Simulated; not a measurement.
The gradient vanishes at this geometry of formic acid.

```xyz
5

O      0.8229    -0.4017    -0.3703
C     -0.4283     0.0289    -0.0551
O     -1.3954    -0.2808    -0.6949
H      1.4562    -0.0338     0.2758
H     -0.4553     0.6874     0.8445
```
Charge 0, spin multiplicity 1.

Minimum or saddle, according to PBE/def2-TZVP, restricted as run?

Minimum. Modes (cm⁻¹): 540, 636, 987, 1074, 1228, 1363, 1811, 2864, 3647. Another start of this set ends 4.08 kcal/mol lower at this level (same bonds; that end against this one: another conformation, H–O–C–O torsions 0° against 180°; Cs).
